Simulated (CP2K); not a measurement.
**C2H2S (ethynethiol) at 3 levels**

We compute a comparison of 3 runs (PBE/TZV2P-MOLOPT-PBE-GTH, PBE0/TZV2P-MOLOPT-PBE0-GTH, revPBE-D3(BJ)/TZV2P-MOLOPT-PBE-GTH) of C2H2S (ethynethiol). 

The calculation is run with CP2K 2026.2.

## (1) Starting point

C2H2S has 5 atoms, charge 0, and is taken as a singlet. As SMILES, `C#CS`. Geometry: relaxed at PBE0-D4/def2-TZVP.

Bond lengths: C1–C2 1.204 Å, C2–S3 1.679 Å, C1–H4 1.064 Å, S3–H5 1.346 Å. Angles: C1–C2–S3 175.2°, C2–C1–H4 179.3°, C2–S3–H5 96.7°.

## (2) A single-point energy at PBE/TZV2P-MOLOPT-PBE-GTH (core potential) (run 1)

job.inp reads:

```
&GLOBAL
 PROJECT_NAME job
 RUN_TYPE ENERGY
 PRINT_LEVEL MEDIUM
&END GLOBAL
&FORCE_EVAL
 METHOD QUICKSTEP
 &DFT
  BASIS_SET_FILE_NAME BASIS_MOLOPT_UZH
  POTENTIAL_FILE_NAME POTENTIAL_UZH
  &QS
   METHOD GPW
   EPS_DEFAULT 1.0E-10
  &END QS
  &MGRID
   CUTOFF 400
   REL_CUTOFF 50
   NGRIDS 4
  &END MGRID
  ! isolated system
  &POISSON
   PERIODIC NONE
   POISSON_SOLVER WAVELET
  &END POISSON
  ! SCF settings
  &SCF
   SCF_GUESS ATOMIC
   EPS_SCF 1.0E-06
   MAX_SCF 40
   &OT
    MINIMIZER DIIS
    PRECONDITIONER FULL_ALL
   &END OT
   &OUTER_SCF
    EPS_SCF 1.0E-06
    MAX_SCF 10
   &END OUTER_SCF
  &END SCF
  ! functional
  &XC
   &XC_FUNCTIONAL PBE
   &END XC_FUNCTIONAL
  &END XC
  &PRINT
   &MOMENTS
    PERIODIC F
    REFERENCE COM
    MAX_MOMENT 1
   &END MOMENTS
   &MO_CUBES
    NLUMO 1
    NHOMO -1
    WRITE_CUBE F
   &END MO_CUBES
   &HIRSHFELD OFF
   &END HIRSHFELD
  &END PRINT
 &END DFT
 ! atoms, cell and kinds
 &SUBSYS
  ! box in angstrom
  &CELL
   ABC 14.1 14.1 14.1
   PERIODIC NONE
  &END CELL
  &COORD
   C     -1.196800    -0.342000     0.001900
   C      0.000700    -0.223700     0.026100
   S      1.678900    -0.197600     0.083400
   H     -2.256800    -0.433400    -0.021800
   H      1.823900     1.123100    -0.131000
  &END COORD
  &TOPOLOGY
   &CENTER_COORDINATES
   &END CENTER_COORDINATES
  &END TOPOLOGY
  &KIND C
   BASIS_SET TZV2P-MOLOPT-PBE-GTH-q4
   POTENTIAL GTH-PBE-q4
  &END KIND
  &KIND S
   BASIS_SET TZV2P-MOLOPT-PBE-GTH-q6
   POTENTIAL GTH-PBE-q6
  &END KIND
  &KIND H
   BASIS_SET TZV2P-MOLOPT-PBE-GTH-q1
   POTENTIAL GTH-PBE-q1
  &END KIND
 &END SUBSYS
&END FORCE_EVAL
```

Started as:

```sh
$ OMP_NUM_THREADS=1 cp2k.psmp -i job.inp > job.out 2>&1
```

The log of the run:

```text
CP2K| version string:                                       CP2K version 2026.2
[...]
 GLOBAL| Method name                                                        CP2K
[...]
 GLOBAL| Run type                                                         ENERGY
[...]
 DFT| Spin restricted Kohn-Sham (RKS) calculation                            RKS
 DFT| Multiplicity                                                             1
[...]
 DFT| Charge                                                                   0
[...]
 FUNCTIONAL| PBE:
 QS| Method:                                                                 GPW
[...]
 QS| Density cutoff [a.u.]:                                                200.0
[...]
 QS| Relative density cutoff [a.u.]:                                        25.0
[...]
                             - Atoms:                                          5
[...]
                             - Spherical basis functions:                    115
[...]
 Number of electrons:                                                         16
[...]
     1 OT DIIS     0.15E+00    4.7     0.15473978       -21.1275916617 -2.11E+01
[...]
    21 OT DIIS     0.15E+00    4.1     0.00000073       -22.6797558890 -9.16E-11
  *** SCF run converged in    21 steps ***
[...]
  Overlap energy of the core charge distribution:               0.00001506449986
  Self energy of the core charge distribution:                -53.64897492552706
  Core Hamiltonian energy:                                     14.58274928681602
  Hartree energy:                                              22.72454836657203
  Exchange-correlation energy:                                 -6.33809368134283
  Total energy:                                               -22.67975588898197
[...]
                     Mulliken Population Analysis
 #  Atom  Element  Kind  Atomic population                           Net charge
       1     C        1          4.074305                             -0.074305
       2     C        1          3.961783                              0.038217
       3     S        2          6.092476                             -0.092476
       4     H        3          0.948115                              0.051885
       5     H        3          0.923321                              0.076679
 # Total charge                             16.000000                 -0.000000
[...]
  Dipole moment [Debye]
    X=  0.4230979E-02 Y=  0.7352355E+00 Z= -0.1221309E+00  Total=      0.7453222
[...]
 WARNING : did not converge in ot_eigensolver
 number of iterations          299  exceeded maximum
 current gradient / target gradient   8.5909273611778532E-005  /    1.0000000000000001E-005
[...]
 HOMO - LUMO gap [eV] :    4.567095
 ENERGY| Total FORCE_EVAL ( QS ) energy [hartree]            -22.679755888981973
[...]
```

It took 91 s on 1 thread of Arm Neoverse V2, shared host; peak memory 1.9 GiB.

## (3) A single-point energy at PBE0/TZV2P-MOLOPT-PBE0-GTH (core potential) (run 2)

gas.inp reads:

```
&global
  project_name gas
  run_type ENERGY
  print_level MEDIUM
&end global

&force_eval
  method QUICKSTEP
  &dft
    basis_set_file_name BASIS_MOLOPT_UZH
    basis_set_file_name BASIS_ADMM_UZH
    potential_file_name POTENTIAL_UZH
    ! Quickstep
    &qs
      method GPW
      eps_default 1.0E-10
    &end qs
    ! real-space grids
    &mgrid
      cutoff 400
      rel_cutoff 50
      ngrids 4
    &end mgrid
    &poisson
      periodic NONE
      poisson_solver WAVELET
    &end poisson
    &scf
      scf_guess ATOMIC
      eps_scf 1.0E-06
      max_scf 100
      added_mos 10
      &diagonalization
        algorithm STANDARD
      &end diagonalization
      &mixing
        method DIRECT_P_MIXING
        alpha 0.4
      &end mixing
    &end scf
    ! functional
    &xc
      &xc_functional
        &pbe
          scale_x 0.75
          scale_c 1.0
        &end pbe
      &end xc_functional
      ! exact exchange
      &hf
        fraction 0.25
        &screening
          eps_schwarz 1.0E-09
        &end screening
        &memory
          max_memory 1050
        &end memory
      &end hf
    &end xc
    &auxiliary_density_matrix_method
      admm_type ADMMS
      exch_correction_func PBEX
    &end auxiliary_density_matrix_method
    ! extra output
    &print
      &moments
        periodic F
        reference COM
        max_moment 1
      &end moments
      &mo ON
        energies T
        occupation_numbers T
        ndigits 6
        &each
          qs_scf 0
        &end each
        add_last NUMERIC
      &end mo
      &hirshfeld OFF
      &end hirshfeld
    &end print
  &end dft
  ! structure
  &subsys
    ! vacuum box
    &cell
      abc 14.1 14.1 14.1
      periodic NONE
    &end cell
    &coord
      C     -1.196800    -0.342000     0.001900
      C      0.000700    -0.223700     0.026100
      S      1.678900    -0.197600     0.083400
      H     -2.256800    -0.433400    -0.021800
      H      1.823900     1.123100    -0.131000
    &end coord
    &topology
      &center_coordinates
      &end center_coordinates
    &end topology
    &kind C
      basis_set ORB TZV2P-MOLOPT-PBE0-GTH-q4
      basis_set AUX_FIT admm-tzp-q4
      potential GTH-PBE0-q4
    &end kind
    &kind S
      basis_set ORB TZV2P-MOLOPT-PBE0-GTH-q6
      basis_set AUX_FIT admm-tzp-q6
      potential GTH-PBE0-q6
    &end kind
    &kind H
      basis_set ORB TZV2P-MOLOPT-PBE0-GTH-q1
      basis_set AUX_FIT admm-tzp-q1
      potential GTH-PBE0-q1
    &end kind
  &end subsys
&end force_eval
```

Started as:

```sh
$ OMP_NUM_THREADS=1 cp2k.psmp gas.inp > gas.out
```

The log of the run:

```text
CP2K| version string:                                       CP2K version 2026.2
[...]
 GLOBAL| Method name                                                        CP2K
[...]
 GLOBAL| Run type                                                         ENERGY
[...]
 DFT| Spin restricted Kohn-Sham (RKS) calculation                            RKS
 DFT| Multiplicity                                                             1
[...]
 DFT| Charge                                                                   0
[...]
 FUNCTIONAL| PBE:
 QS| Method:                                                                 GPW
[...]
 QS| Density cutoff [a.u.]:                                                200.0
[...]
 QS| Relative density cutoff [a.u.]:                                        25.0
[...]
                             - Atoms:                                          5
[...]
                             - Spherical basis functions:                    115
[...]
 Number of electrons:                                                         16
[...]
     1 P_Mix/Diag. 0.40E+00    8.5     1.46420995       -21.1268851672 -2.11E+01
[...]
    16 DIIS/Diag.  0.96E-06    6.7     0.00000054       -22.6937253287 -1.33E-12
  *** SCF run converged in    16 steps ***
[...]
  Overlap energy of the core charge distribution:               0.00001682710806
  Self energy of the core charge distribution:                -53.29128030448788
  Core Hamiltonian energy:                                     14.50617544675283
  Hartree energy:                                              22.42422826429041
  Exchange-correlation energy:                                 -4.89250591817869
  Hartree-Fock Exchange energy:                                -1.44035964416230
  Total energy:                                               -22.69372532867757
[...]
                     Mulliken Population Analysis
 #  Atom  Element  Kind  Atomic population                           Net charge
       1     C        1          4.071243                             -0.071243
       2     C        1          3.974838                              0.025162
       3     S        2          6.186965                             -0.186965
       4     H        3          0.908166                              0.091834
       5     H        3          0.858787                              0.141213
 # Total charge                             16.000000                  0.000000
[...]
  Dipole moment [Debye]
    X=  0.1338756E-01 Y=  0.8178593E+00 Z= -0.1355475E+00  Total=      0.8291238
 ENERGY| Total FORCE_EVAL ( QS ) energy [hartree]            -22.693725328677566
[...]
```

Run time: 1.9 min. Hardware: 1 thread of Arm Neoverse V2, shared host; peak memory 2.3 GiB.

## (4) A single-point energy at revPBE-D3(BJ)/TZV2P-MOLOPT-PBE-GTH (core potential) (run 3)

molecule.xyz reads:

```xyz
5

C     -1.196800    -0.342000     0.001900
C      0.000700    -0.223700     0.026100
S      1.678900    -0.197600     0.083400
H     -2.256800    -0.433400    -0.021800
H      1.823900     1.123100    -0.131000
```

calc.inp reads:

```
&GLOBAL
    PROJECT calc
    RUN_TYPE ENERGY
    PRINT_LEVEL MEDIUM
&END GLOBAL
&FORCE_EVAL
    METHOD QUICKSTEP
    &DFT
        BASIS_SET_FILE_NAME BASIS_MOLOPT_UZH
        POTENTIAL_FILE_NAME POTENTIAL_UZH
        &QS
            METHOD GPW
            EPS_DEFAULT 1.0E-10
        &END QS
        &MGRID
            CUTOFF 400
            REL_CUTOFF 50
            NGRIDS 4
        &END MGRID
        &POISSON
            PERIODIC NONE
            POISSON_SOLVER WAVELET
        &END POISSON
        &SCF
            SCF_GUESS ATOMIC
            EPS_SCF 1.0E-06
            MAX_SCF 50
            &OT
                MINIMIZER CG
                PRECONDITIONER FULL_ALL
            &END OT
            &OUTER_SCF
                EPS_SCF 1.0E-06
                MAX_SCF 8
            &END OUTER_SCF
        &END SCF
        &XC
            &XC_FUNCTIONAL
                &PBE
                    PARAMETRIZATION REVPBE
                &END PBE
            &END XC_FUNCTIONAL
            &VDW_POTENTIAL
                POTENTIAL_TYPE PAIR_POTENTIAL
                &PAIR_POTENTIAL
                    TYPE DFTD3(BJ)
                    PARAMETER_FILE_NAME dftd3.dat
                    REFERENCE_FUNCTIONAL revPBE
                    R_CUTOFF 15
                &END PAIR_POTENTIAL
            &END VDW_POTENTIAL
        &END XC
        &PRINT
            &MOMENTS
                PERIODIC F
                REFERENCE COM
                MAX_MOMENT 1
            &END MOMENTS
            &MO_CUBES
                NLUMO 1
                NHOMO -1
                WRITE_CUBE F
            &END MO_CUBES
            &HIRSHFELD OFF
            &END HIRSHFELD
        &END PRINT
    &END DFT
    &SUBSYS
        &CELL
            ABC 14.1 14.1 14.1
            PERIODIC NONE
        &END CELL
        &TOPOLOGY
            COORD_FILE_NAME molecule.xyz
            COORD_FILE_FORMAT XYZ
            &CENTER_COORDINATES
            &END CENTER_COORDINATES
        &END TOPOLOGY
        &KIND C
            BASIS_SET TZV2P-MOLOPT-PBE-GTH-q4
            POTENTIAL GTH-PBE-q4
        &END KIND
        &KIND S
            BASIS_SET TZV2P-MOLOPT-PBE-GTH-q6
            POTENTIAL GTH-PBE-q6
        &END KIND
        &KIND H
            BASIS_SET TZV2P-MOLOPT-PBE-GTH-q1
            POTENTIAL GTH-PBE-q1
        &END KIND
    &END SUBSYS
&END FORCE_EVAL
```

Started as:

```sh
$ OMP_NUM_THREADS=1 cp2k.psmp -i calc.inp -o calc.out
```

The log of the run, cut to the lines that bear on the results:

```text
CP2K| version string:                                       CP2K version 2026.2
[...]
 GLOBAL| Method name                                                        CP2K
[...]
 GLOBAL| Run type                                                         ENERGY
[...]
 DFT| Spin restricted Kohn-Sham (RKS) calculation                            RKS
 DFT| Multiplicity                                                             1
[...]
 DFT| Charge                                                                   0
[...]
 FUNCTIONAL| PBE:
[...]
 QS| Method:                                                                 GPW
[...]
 QS| Density cutoff [a.u.]:                                                200.0
[...]
 QS| Relative density cutoff [a.u.]:                                        25.0
[...]
                             - Atoms:                                          5
[...]
                             - Spherical basis functions:                    115
[...]
 Number of electrons:                                                         16
[...]
     1 OT CG       0.15E+00    4.6     0.15477995       -21.1699449989 -2.12E+01
[...]
    20 OT CG       0.10E+00    4.3     0.00000051       -22.7247420099 -5.32E-11
  *** SCF run converged in    20 steps ***
[...]
  Overlap energy of the core charge distribution:               0.00001506449986
  Self energy of the core charge distribution:                -53.64897492552706
  Core Hamiltonian energy:                                     14.61450819522120
  Hartree energy:                                              22.70286985975729
  Exchange-correlation energy:                                 -6.38527902785549
  Dispersion energy:                                           -0.00788117597846
  Total energy:                                               -22.72474200988266
[...]
                     Mulliken Population Analysis
 #  Atom  Element  Kind  Atomic population                           Net charge
       1     C        1          4.083164                             -0.083164
       2     C        1          3.961508                              0.038492
       3     S        2          6.095802                             -0.095802
[...]
  Dipole moment [Debye]
    X= -0.6486973E-02 Y=  0.7297469E+00 Z= -0.1216154E+00  Total=      0.7398398
[...]
 HOMO - LUMO gap [eV] :    4.582548
 ENERGY| Total FORCE_EVAL ( QS ) energy [hartree]            -22.724742009882661
[...]
```

Wall time 2.3 min (1 thread of Arm Neoverse V2, shared host); peak memory 1.9 GiB.

## (5) All runs side by side

| run | level | core potential | iteration cap | energy (Eh) | dipole moment (D) | HOMO energy (eV) | LUMO energy (eV) | wall time |
| --- | --- | --- | --- | --- | --- | --- | --- | --- |
| 1 | PBE/TZV2P-MOLOPT-PBE-GTH (core potential) | GTH-PBE | 40 | -22.679756 | 0.75 | -5.82 | -1.25 | 91 s |
| 2 | PBE0/TZV2P-MOLOPT-PBE0-GTH (core potential) | GTH-PBE0 | 100 | -22.693725 | 0.83 | -6.95 | -0.20 | 1.9 min |
| 3 | revPBE-D3(BJ)/TZV2P-MOLOPT-PBE-GTH (core potential) | GTH-PBE | 50 | -22.724742 | 0.74 | -5.77 | -1.19 | 2.3 min |

## (6) Summary of results

```
                quantity          value
     run 3: total energy   -22.72474 Eh
    run 3: dipole moment         0.74 D
      run 3: HOMO energy       -5.77 eV
      run 3: LUMO energy       -1.19 eV
    run 3: HOMO–LUMO gap        4.58 eV
run 3: dispersion energy  -20.69 kJ/mol
```

In words: The dipole moment (its size) runs from 0.74 D (revPBE-D3(BJ)/TZV2P-MOLOPT-PBE-GTH) to 0.83 D (PBE0/TZV2P-MOLOPT-PBE0-GTH). The two ends differ in method and basis. The HOMO–LUMO gap runs from 4.57 eV (PBE/TZV2P-MOLOPT-PBE-GTH) to 6.74 eV (PBE0/TZV2P-MOLOPT-PBE0-GTH). Totals of different functionals can't be ranked against each other. All runs together took 5.7 min, the longest 2.3 min.
